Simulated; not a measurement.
Species: C2H5O (charge 0, doublet). SMILES: C[CH]O
Structure (B3LYP-D3(BJ)/def2-TZVP minimum search):
```
C
O 1 1.3741
H 2 0.9628 1 109.63
H 1 1.0856 2 116.67 3 -26.31
C 1 1.4793 4 121.35 2 148.14
H 5 1.0905 1 110.30 4 37.29
H 5 1.0936 6 108.40 1 -121.60
H 5 1.1007 6 107.78 7 -115.40
```
Charge 0, spin multiplicity 2.

Wanted: enthalpy of formation at 298 K, in kcal/mol. Set-up: spin-orbit terms left out; UHF or UKS for open shells; valence correlation only; non-relativistic; no dispersion term unless named; 6-31G* and kin with 6d, 5d where marked. CBS marks a two-point X^-3 extrapolation of the correlation energy; Hartree-Fock from the larger set. [CCSD(T)-MP2]/basis is that difference in the basis named. Ab initio and DFT rows: single points at B3LYP-D3(BJ) geometries, with unscaled harmonic terms from B3LYP/6-31G* at its own minima, enthalpies of formation by atomisation with measured atoms.

| species | coefficient | E at PBE/6-31G*, Eh | E at wB97M-V/def2-TZVPD, Eh | H(298 K) - E, kcal/mol |
|---|---|---|---|---|
| C[CH]O | +1 | -154.17815 | -154.37143 | 44.92 |
| C atom | -2 | -37.78288 | -37.84643 | - |
| H atom | -5 | -0.49743 | -0.49411 | - |
| O atom | -1 | -74.97380 | -75.07806 | - |

The atoms take no thermal term, since their enthalpies of formation at 0 K are used: the result is the sum of coefficient times E, plus the molecule's thermal term, plus number times (enthalpy of formation minus H(298) - H(0)) over the atoms. Measured values of the atoms (G2/97 table in ASE), kcal/mol:

```json
[
 {"atom": "C", "number": "2", "enthalpy of formation of the gas at 0 K": "169.98", "H(298) - H(0) of the element's standard state": "0.25"},
 {"atom": "H", "number": "5", "enthalpy of formation of the gas at 0 K": "51.63", "H(298) - H(0) of the element's standard state": "1.01"},
 {"atom": "O", "number": "1", "enthalpy of formation of the gas at 0 K": "58.99", "H(298) - H(0) of the element's standard state": "1.04"}
]
```

Coupled cluster is a level with limits of its own, used here on species with T1 under 0.025 (0.045 for open shells) and stable references: RI-MP2/CBS(cc-pVTZ,cc-pVQZ)+[CCSD(T)-MP2]/cc-pVTZ. Value to compare with, RI-MP2/CBS(cc-pVTZ,cc-pVQZ)+[CCSD(T)-MP2]/cc-pVTZ: -12.7 kcal/mol. 1 Eh = 627.5095 kcal/mol.

Task: Compute it at each level from the table, and compare with RI-MP2/CBS(cc-pVTZ,cc-pVQZ)+[CCSD(T)-MP2]/cc-pVTZ.

Result: 
- PBE/6-31G*: the sum of coefficient times E is -1.15144 Eh, or -722.54 kcal/mol; the thermal terms add 44.92; the atoms' measured terms add 650.51. Result: -27.1 kcal/mol. Its difference against RI-MP2/CBS(cc-pVTZ,cc-pVQZ)+[CCSD(T)-MP2]/cc-pVTZ is -14.4 kcal/mol.
- wB97M-V/def2-TZVPD: the sum of coefficient times E is -1.12996 Eh, or -709.06 kcal/mol; the thermal terms add 44.92; the atoms' measured terms add 650.51. Result: -13.6 kcal/mol. Its difference against RI-MP2/CBS(cc-pVTZ,cc-pVQZ)+[CCSD(T)-MP2]/cc-pVTZ is -0.9 kcal/mol.
